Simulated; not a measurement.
Born–Oppenheimer molecular dynamics of CH$_{6}$AlN (9 atoms, charge 0, multiplicity 1). It starts at the highest image of a converged band. Of that band: Neighbouring images differ by up to 1.8 eV, so the band resolves the path poorly. A vibrational analysis at the climbing image gives one clearly imaginary mode, 1299i cm⁻¹: a first-order saddle point.

Method: UKS PBE-D4/def2-SVP.

```yaml
ensemble: NVE (velocity Verlet)
time_step: 0.5 fs
steps_asked: 200
starting_velocities_drawn_for: 100 K
seed: 7330
```

Frames 2.5 fs apart, positions in Å.

Velocities at 0.0 fs (Å/ps):

```
Al -0.03 1.48 -1.40
N 1.68 -1.59 -0.37
C -1.52 1.41 3.30
H 5.98 11.24 -5.71
H -0.59 -18.76 0.36
H -19.32 -6.00 0.65
H 6.04 -3.24 3.25
H -7.61 -9.22 3.28
H 11.17 -8.30 1.39
```

```xyz
9
Properties=species:S:1:pos:R:3 time_fs=0.0 energy_less_start_eV=0.000 T=100
Al -0.857 0.670 -0.240
N 0.336 0.106 1.243
C 0.180 -0.446 -1.329
H 0.523 -0.611 0.218
H -2.297 1.228 0.174
H 1.099 0.667 1.648
H -0.053 -0.486 1.988
H -0.176 -0.973 -2.236
H 1.246 -0.155 -1.466
9
Properties=species:S:1:pos:R:3 time_fs=2.5 energy_less_start_eV=0.032 T=66
Al -0.857 0.673 -0.243
N 0.339 0.102 1.242
C 0.176 -0.443 -1.321
H 0.538 -0.584 0.205
H -2.300 1.182 0.175
H 1.062 0.661 1.656
H -0.038 -0.494 1.993
H -0.193 -0.994 -2.224
H 1.267 -0.177 -1.462
9
Properties=species:S:1:pos:R:3 time_fs=5.0 energy_less_start_eV=0.025 T=72
Al -0.857 0.677 -0.247
N 0.340 0.096 1.240
C 0.175 -0.440 -1.316
H 0.549 -0.567 0.198
H -2.311 1.141 0.178
H 1.068 0.687 1.683
H -0.026 -0.504 1.988
H -0.202 -1.003 -2.197
H 1.261 -0.205 -1.458
9
Properties=species:S:1:pos:R:3 time_fs=7.5 energy_less_start_eV=0.052 T=43
Al -0.857 0.680 -0.249
N 0.342 0.092 1.239
C 0.176 -0.439 -1.312
H 0.556 -0.564 0.200
H -2.332 1.106 0.182
H 1.069 0.708 1.700
H -0.021 -0.523 1.976
H -0.207 -1.007 -2.168
H 1.243 -0.232 -1.457
9
Properties=species:S:1:pos:R:3 time_fs=10.0 energy_less_start_eV=0.040 T=56
Al -0.857 0.684 -0.251
N 0.347 0.092 1.240
C 0.176 -0.438 -1.309
H 0.557 -0.571 0.212
H -2.355 1.077 0.186
H 1.038 0.698 1.693
H -0.021 -0.547 1.960
H -0.218 -1.018 -2.157
H 1.250 -0.249 -1.463
9
Properties=species:S:1:pos:R:3 time_fs=12.5 energy_less_start_eV=0.061 T=33
Al -0.858 0.686 -0.252
N 0.350 0.092 1.241
C 0.176 -0.438 -1.306
H 0.555 -0.579 0.233
H -2.371 1.053 0.185
H 1.021 0.691 1.691
H -0.024 -0.568 1.937
H -0.233 -1.030 -2.161
H 1.273 -0.259 -1.474
9
Properties=species:S:1:pos:R:3 time_fs=15.0 energy_less_start_eV=0.051 T=44
Al -0.860 0.689 -0.253
N 0.351 0.091 1.242
C 0.178 -0.441 -1.307
H 0.557 -0.576 0.260
H -2.374 1.032 0.181
H 1.045 0.707 1.713
H -0.029 -0.581 1.913
H -0.241 -1.028 -2.162
H 1.277 -0.267 -1.484
9
Properties=species:S:1:pos:R:3 time_fs=17.5 energy_less_start_eV=0.040 T=56
Al -0.862 0.691 -0.252
N 0.352 0.092 1.242
C 0.180 -0.446 -1.312
H 0.571 -0.557 0.295
H -2.369 1.017 0.174
H 1.063 0.701 1.730
H -0.038 -0.590 1.905
H -0.241 -1.011 -2.159
H 1.257 -0.275 -1.488
9
Properties=species:S:1:pos:R:3 time_fs=20.0 energy_less_start_eV=-0.001 T=101
Al -0.864 0.693 -0.252
N 0.354 0.094 1.245
C 0.181 -0.451 -1.318
H 0.603 -0.526 0.341
H -2.361 1.007 0.169
H 1.055 0.656 1.727
H -0.048 -0.588 1.908
H -0.244 -0.990 -2.174
H 1.249 -0.279 -1.491
9
Properties=species:S:1:pos:R:3 time_fs=22.5 energy_less_start_eV=-0.041 T=146
Al -0.865 0.693 -0.252
N 0.354 0.096 1.249
C 0.179 -0.456 -1.324
H 0.656 -0.494 0.396
H -2.360 1.003 0.172
H 1.067 0.618 1.733
H -0.056 -0.573 1.913
H -0.252 -0.969 -2.212
H 1.268 -0.279 -1.492
9
Properties=species:S:1:pos:R:3 time_fs=25.0 energy_less_start_eV=-0.075 T=184
Al -0.866 0.692 -0.254
N 0.352 0.098 1.256
C 0.174 -0.461 -1.333
H 0.729 -0.479 0.454
H -2.367 1.005 0.184
H 1.114 0.606 1.761
H -0.067 -0.556 1.921
H -0.253 -0.935 -2.257
H 1.283 -0.283 -1.487
9
Properties=species:S:1:pos:R:3 time_fs=27.5 energy_less_start_eV=-0.110 T=222
Al -0.866 0.690 -0.258
N 0.352 0.103 1.266
C 0.168 -0.464 -1.345
H 0.807 -0.490 0.510
H -2.375 1.010 0.205
H 1.133 0.594 1.779
H -0.083 -0.549 1.936
H -0.241 -0.882 -2.292
H 1.268 -0.296 -1.471
```

Of the whole run (100 fs, mean temperature of the second half 413 K): The conserved energy stayed within 0.068 meV per atom of its start (net change -0.0066 meV per atom), so the integration is sound. The system heated up, since it started high on the potential surface and ran downhill. A run of 0.1 ps of so small a system gives no equilibrium averages. The orbitals stay closed-shell, which can raise the energy where a bond breaks towards radicals; this wasn't checked here.

Run time: 8.8 min on 2 threads of Arm Neoverse N1, with other jobs on the host, peak memory 0.15 GiB.
